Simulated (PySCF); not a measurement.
Isomers of C4H5NO, one conformer each. Computed with core-valence-separated Tamm–Dancoff BHandHLYP/aug-pcX-1 (pcseg-1 on H) in PySCF, non-relativistic, gas phase, PBE0-D3(BJ)/def2-SVP geometry. No empirical shift is added; at this level the pattern usually sits a few eV under experiment.

P. `C[C@@]1(C#N)CO1`
Q. `c1(ccno1)C`

Main lines, eV (oscillator strength):
1. C K: 283.6 (0.057), 283.9 (0.052), 284.3 (0.072), 285.7 (0.014), 285.8 (0.015); N K: 397.9 (0.058), 400.7 (0.072); O K: 532.9 (0.031), 535.3 (0.049), 536.3 (0.007), 536.9 (0.010)
2. C K: 283.8 (0.058), 284.0 (0.063), 285.9 (0.012), 286.3 (0.053), 286.6 (0.027); N K: 397.1 (0.063), 397.4 (0.063), 403.0 (0.009); O K: 532.6 (0.044), 533.4 (0.037), 536.3 (0.006)
Listed: the first five lines at most of each edge with a tenth or more of its strongest line's intensity; roots within 0.03 eV on the same or equivalent atoms are summed. Only the lowest roots were sought, and the top ones are left out.

Question: Which spectrum belongs to which isomer?

Answer: 1 = Q, 2 = P.
- P: first C line listed at 283.8 eV, hole on the nitrile carbon (1s→π*); first N line listed at 397.1 eV, hole on the nitrile nitrogen (1s→π*); first O line listed at 532.6 eV, hole on the epoxide oxygen.
- Q: first C line listed at 283.6 eV, hole on the aromatic CH next to a ring nitrogen (1s→π*); first N line listed at 397.9 eV, hole on the pyridine-type nitrogen; first O line listed at 532.9 eV, hole on the ring oxygen.

Question: What are the ground-state energies of the isomers at BHandHLYP/aug-pcX-1 (pcseg-1 on H), relative to the lowest?

Answer: P 16.1, Q 0.0 kJ/mol (electronic energies on these geometries, no dispersion or zero-point terms).

Cost: of two timed runs behind this (inputs of 11 atoms), the shorter needed 13 s of wall time and the longer 32 s, on one thread of Arm Neoverse N1 or Intel Xeon 6975P-C. The hosts were shared with other jobs, which can slow a run.
